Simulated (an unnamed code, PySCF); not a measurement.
System: C6H11 (charge 0, doublet). It need not be the lowest isomer of its formula. 
Geometry from a B3LYP-D3(BJ)/def2-TZVP (unnamed code) optimisation:
SMILES: C(/C)=C/[C](C)C
```xyz
17

C      1.9896    -1.2114    -0.4339
C      1.6772    -0.0108     0.4026
C      0.4647     0.6385     0.5676
C     -0.8064     0.3577     0.0848
C     -1.9254     1.3199     0.3408
C     -1.1809    -0.8511    -0.7192
H      1.4867    -1.1881    -1.4017
H      3.0629    -1.2766    -0.6175
H      1.6962    -2.1474     0.0572
H      2.5132     0.4108     0.9484
H      0.5220     1.5341     1.1814
H     -2.3617     1.6749    -0.6009
H     -2.7429     0.8402     0.8917
H     -1.5966     2.1907     0.9077
H     -1.1615    -0.6365    -1.7953
H     -0.5279    -1.7007    -0.5417
H     -2.2040    -1.1577    -0.4854
```
Charge 0, spin multiplicity 2.
Markedly spin-contaminated UHF reference, which strains HF, MP2 and, less, CCSD(T): C/C=C\[C](C)C.

Property: enthalpy of formation at 298 K (from the atomisation energy, B3LYP-D3(BJ)/def2-TZVP harmonic zero-point and thermal terms from PySCF, and the atoms' enthalpies of formation in the G2/97 table; no spin-orbit terms, and no core term in the frozen-core levels), in kcal/mol. Valence correlation only, unless marked. UHF or UKS for open shells. Spin-orbit coupling is left out. Non-relativistic. The coupled-cluster limit lacks core correlation, which all-electron functionals hold. CBS(X,Y): correlation extrapolated as X^-3; Hartree-Fock from the larger set. The bracket is a focal-point correction in the basis named.

```csv
level,program,enthalpy of formation at 298 K (kcal/mol)
HF/cc-pVDZ,unnamed code,432.4
revPBE-D3(BJ)/def2-TZVPD,unnamed code + dftd3,23.0
```

What does RI-MP2/CBS(cc-pVTZ,cc-pVQZ)+[CCSD(T)-MP2]/cc-pVTZ (unnamed code) give?

24.1 kcal/mol, so revPBE-D3(BJ)/def2-TZVPD differs from it by -1.1 kcal/mol.
